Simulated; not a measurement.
Species: C$_{3}$H$_{4}$O (charge 0, singlet). SMILES: O=C1CC1
Coordinates optimised at B3LYP-D3(BJ)/def2-TZVP:
```
C
H 1 1.0839
H 1 1.0839 2 114.69
C 1 1.4653 2 118.84 3 149.21
O 4 1.1941 1 147.60 2 -73.96
C 4 1.4653 5 147.60 1 180.00
H 6 1.0839 4 118.84 5 -73.96
H 6 1.0839 7 114.69 4 -149.21
```
Charge 0, spin multiplicity 1.

Wanted: enthalpy of formation at 298 K, in kcal/mol. Set-up: non-relativistic; 6-311+G** with 5d; open shells spin-unrestricted; dispersion terms only where a functional's name holds one; spin-orbit terms left out; valence correlation only. CBS(X,Y): correlation extrapolated as X^-3; Hartree-Fock from the larger set. First-principles rows: single points at B3LYP-D3(BJ) geometries, with unscaled harmonic terms from B3LYP/6-31G* at its own minima, enthalpies of formation by atomisation with measured atoms.

```json
[
 {"species": "O=C1CC1", "coefficient": "+1", "E at B3LYP/6-311+G**, Eh": "-191.94054", "E at wB97X-V/def2-TZVPD, Eh": "-191.89944", "H(298 K) - E, kcal/mol": "41.53"},
 {"species": "C atom", "coefficient": "-3", "E at B3LYP/6-311+G**, Eh": "-37.85727", "E at wB97X-V/def2-TZVPD, Eh": "-37.84665", "H(298 K) - E, kcal/mol": "-"},
 {"species": "H atom", "coefficient": "-4", "E at B3LYP/6-311+G**, Eh": "-0.50216", "E at wB97X-V/def2-TZVPD, Eh": "-0.50049", "H(298 K) - E, kcal/mol": "-"},
 {"species": "O atom", "coefficient": "-1", "E at B3LYP/6-311+G**, Eh": "-75.08988", "E at wB97X-V/def2-TZVPD, Eh": "-75.06921", "H(298 K) - E, kcal/mol": "-"}
]
```

The atoms take no thermal term, since their enthalpies of formation at 0 K are used: the result is the sum of coefficient times E, plus the molecule's thermal term, plus number times (enthalpy of formation minus H(298) - H(0)) over the atoms. Measured values of the atoms (G2/97 table in ASE), kcal/mol:

| atom | number | enthalpy of formation of the gas at 0 K | H(298) - H(0) of the element's standard state |
|---|---|---|---|
| C | 3 | 169.98 | 0.25 |
| H | 4 | 51.63 | 1.01 |
| O | 1 | 58.99 | 1.04 |

Coupled cluster is a level with limits of its own, used here on species with T1 under 0.025 (0.045 for open shells) and stable references: CCSD(T)/CBS(cc-pVTZ,cc-pVQZ). Value to compare with, CCSD(T)/CBS(cc-pVTZ,cc-pVQZ): 7.7 kcal/mol. 1 Eh = 627.5095 kcal/mol.

Work the quantity out at each level, and compare with CCSD(T)/CBS(cc-pVTZ,cc-pVQZ).


- B3LYP/6-311+G**: the sum of coefficient times E is -1.27021 Eh, or -797.07 kcal/mol; the thermal terms add 41.53; the atoms' measured terms add 769.62. Result: 14.1 kcal/mol. Its difference against CCSD(T)/CBS(cc-pVTZ,cc-pVQZ) is 6.4 kcal/mol.
- wB97X-V/def2-TZVPD: the sum of coefficient times E is -1.28832 Eh, or -808.43 kcal/mol; the thermal terms add 41.53; the atoms' measured terms add 769.62. Result: 2.7 kcal/mol. Its difference against CCSD(T)/CBS(cc-pVTZ,cc-pVQZ) is -5.0 kcal/mol.
